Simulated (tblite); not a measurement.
**CH8BN (SMILES [H]B([H])([H])<-NC) at GFN1-xTB**

Aim: the energy change on altering one bond length of CH8BN at GFN1-xTB, from 2 runs. 

The results are computed with tblite 0.8.0.

17 further runs of the same task are left out: 17 set aside as unsound or not needed.

**1. The system as given**

CH8BN has 11 atoms, charge 0, and is taken as a singlet. SMILES: `[H]B([H])([H])<-NC`. The shape is that of a GFN2-xTB optimisation.

Bond lengths: B1–N2 1.648 Å, N2–C3 1.458 Å, N2–H4 1.015 Å, N2–H5 1.015 Å, C3–H6 1.093 Å, C3–H7 1.088 Å, C3–H8 1.088 Å, B1–H9 1.191 Å, B1–H10 1.191 Å, B1–H11 1.193 Å. Some angles: B1–N2–C3 114.3°, B1–N2–H4 106.0°, B1–N2–H5 106.0°, C3–N2–H4 110.8°, C3–N2–H5 110.8°, N2–B1–H9 106.1°, N2–B1–H10 106.1°, N2–B1–H11 104.9°, N2–C3–H6 112.3°, N2–C3–H7 108.8°.

**2. Energy and gradient at GFN1-xTB**

The input, job.py:

```python
import json
import numpy as np
from tblite.interface import Calculator
from tblite.interface import symbols_to_numbers

geometry = """
B     -0.247030    -0.399310    -1.271070
N     -0.247190    -0.416380     0.376540
C      0.435540     0.716530     0.988820
H      0.191290    -1.290670     0.647950
H     -1.222580    -0.442750     0.656260
H      0.407770     0.675750     2.080970
H      1.470650     0.725770     0.653490
H     -0.036760     1.635590     0.648710
H      0.896990    -0.418910    -1.601980
H     -0.810600     0.600240    -1.591260
H     -0.838070    -1.385860    -1.588420
"""
lines = [l.split() for l in geometry.strip().splitlines()]
symbols = [l[0] for l in lines]
numbers = np.array(symbols_to_numbers(symbols))
positions = np.array([l[1:4] for l in lines], float) / 0.52917721

xtb = Calculator("GFN1-xTB", numbers, positions, charge=0, uhf=0)
xtb.set("verbosity", 0)
xtb.set("accuracy", 0.1)
xtb.add("spin-polarization", 1.0)
wfn = xtb.singlepoint()

print(f"E(total): {wfn.get('energy') * 627.5095:.8f} kcal/mol")
eps = np.atleast_2d(wfn.get("orbital-energies")) * 27.211386
occ = np.atleast_2d(wfn.get("orbital-occupations"))
filled = occ.sum(axis=0) if eps.shape[0] == 1 else occ[0]
homo = np.nonzero(filled > 0.5)[0].max()
print(f"HOMO {eps[0, homo]:.4f} eV")
if homo + 1 < eps.shape[1]:
    print(f"LUMO {eps[0, homo + 1]:.4f} eV, gap {eps[0, homo + 1] - eps[0, homo]:.4f} eV")
mu = wfn.get("dipole") * 2.541746
print(f"Dipole moment: {np.linalg.norm(mu):.4f} D, components " + " ".join(f"{c:.4f}" for c in mu))
q = wfn.get("charges")
g = wfn.get("gradient")
print("atom     charge      dE/dx        dE/dy        dE/dz   (Eh/bohr)")
for i, s in enumerate(symbols):
    print(f"{s:<2}{i + 1:<3} {q[i]:9.4f} {g[i, 0]:12.7f} {g[i, 1]:12.7f} {g[i, 2]:12.7f}")
print(f"gradient norm {np.linalg.norm(g):.6f} Eh/bohr")
out = {k: np.asarray(wfn.get(k)).tolist() for k in ("energy", "gradient", "charges", "dipole", "orbital-energies", "orbital-occupations")}
out.update(symbols=symbols, positions=(positions * 0.529177210903).tolist())
json.dump(out, open("results.json", "w"))
```

Started as:

```console
$ python job.py
```

Log:

```text
E(total): -6903.94586414 kcal/mol
HOMO -10.8614 eV
LUMO -4.2553 eV, gap 6.6061 eV
Dipole moment: 5.9790 D, components -0.0854 -0.2041 5.9749
atom     charge      dE/dx        dE/dy        dE/dz   (Eh/bohr)
B 1      0.0256   -0.0004347   -0.0008688    0.0012465
N 2     -0.2450    0.0039909    0.0066576    0.0032194
C 3      0.0451   -0.0032335   -0.0051287   -0.0018627
H 4      0.2161    0.0006484   -0.0025219   -0.0013900
H 5      0.2161   -0.0025359   -0.0006170   -0.0013412
H 6      0.0260    0.0013156    0.0021879    0.0010715
H 7      0.0504   -0.0011929    0.0013958    0.0003127
H 8      0.0506    0.0018548   -0.0005934    0.0002917
H 9     -0.1282   -0.0050103   -0.0001682   -0.0000839
H 10    -0.1283    0.0021772   -0.0044335   -0.0001503
H 11    -0.1284    0.0024205    0.0040901   -0.0013136
gradient norm 0.014817 Eh/bohr
```

Run time: 0.15 s. Hardware: 1 thread of Intel Xeon at 2.70GHz, shared host.

**3. The distorted shape at the same level**

The input, script.py:

```python
import json
import numpy as np
from ase import Atoms
from ase.units import Bohr
from tblite.ase import TBLite
from ase.units import kcal, mol as mol_
from ase.units import Debye

system = Atoms(["B", "N", "C", "H", "H", "H", "H", "H", "H", "H", "H"], positions=Bohr * np.array([
    [-0.466668, -0.738458, -3.958649],
    [-0.467121, -0.786844, 0.711557],
    [0.823051, 1.354045, 1.868599],
    [0.361486, -2.439013, 1.224448],
    [-2.310341, -0.836676, 1.240152],
    [0.770574, 1.276982, 3.932463],
    [2.779126, 1.371507, 1.234917],
    [-0.069466, 3.090817, 1.225884],
    [1.695217, -0.775496, -4.583979],
    [-1.531661, 1.150418, -4.563721],
    [-1.583572, -2.602767, -4.558354],
]))
start = system.get_positions()

system.calc = TBLite(method="GFN1-xTB", accuracy=0.1, spin_polarization=1.0)
print(f"Potential energy: {system.get_potential_energy() / (kcal / mol_):.6f} kcal/mol")
print(f"Dipole: {np.linalg.norm(system.get_dipole_moment()) / Debye:.4f} D")
print("Charges:", np.round(system.get_charges(), 4))
print("Forces (eV/angstrom):")
for a, F in zip(system, system.get_forces()):
    print(f"{a.symbol:<2} {F[0]:11.6f} {F[1]:11.6f} {F[2]:11.6f}")
json.dump(dict(energy=system.get_potential_energy(), forces=system.get_forces().tolist(), dipole=system.get_dipole_moment().tolist(), charges=system.get_charges().tolist(),
               symbols=system.get_chemical_symbols(), start=start.tolist(), final=system.positions.tolist()), open("results.json", "w"))
```

Started as:

```console
$ python script.py
```

Log:

```text
------------------------------------------------------------
  cycle        total energy    energy error   density error
------------------------------------------------------------
      1     -10.93494629128  -1.1062458E+01   3.5556062E-01
      2     -10.95464965017  -1.9703359E-02   2.0323845E-01
      3     -10.95576036310  -1.1107129E-03   3.1243779E-02
      4     -10.95609204449  -3.3168138E-04   2.6852666E-03
      5     -10.95610530024  -1.3255756E-05   9.5903143E-04
      6     -10.95610621114  -9.1089736E-07   7.9110353E-05
      7     -10.95610622276  -1.1617036E-08   8.9844239E-06
      8     -10.95610622285  -9.2425623E-11   1.5327285E-06
------------------------------------------------------------

 total:                                   0.005 sec
Potential energy: -6875.060452 kcal/mol
Dipole: 4.1554 D
Charges: [ 0.165  -0.42    0.0585  0.2045  0.2045  0.0179  0.0336  0.0337 -0.0985
 -0.0986 -0.1006]
Forces (eV/angstrom):
B    -0.037595   -0.042368   -1.092493
N    -0.093412   -0.149700   -1.136417
C     0.013457    0.011306   -0.192184
H     0.000320    0.110161   -0.015238
H     0.096395    0.053120   -0.018243
H    -0.038841   -0.063712    0.075645
H     0.100108   -0.037740    0.017078
H    -0.082650    0.081962    0.018693
H     0.132159    0.008917    0.777093
H    -0.045007    0.112866    0.779298
H    -0.044933   -0.084812    0.786768
```

It took 0.2 s on 1 thread of Intel Xeon at 2.70GHz, shared host.

**4. Outcome**

Level: GFN1-xTB.

```
                                                         quantity         value
                                        first shape: total energy  -11.00214 Eh
                                       first shape: dipole moment        5.98 D
                                         first shape: HOMO energy     -10.86 eV
                                         first shape: LUMO energy      -4.26 eV
                                       first shape: HOMO–LUMO gap       6.61 eV
                            first shape: largest force on an atom    0.432 eV/Å
                                    distorted shape: total energy  -10.95611 Eh
                                   distorted shape: dipole moment        4.16 D
                        distorted shape: largest force on an atom    1.150 eV/Å
energy change with the B1–N2 bond stretched from 1.648 to 2.471 Å      1.253 eV
```

With the B1–N2 bond stretched from 1.648 to 2.471 Å the energy rises by 1.25 eV (121 kJ/mol). The first shape isn't relaxed at this level, so the change isn't measured from a minimum. The largest force (first shape) is 0.43 eV/Å: the shape isn't a stationary point for this species at this level.
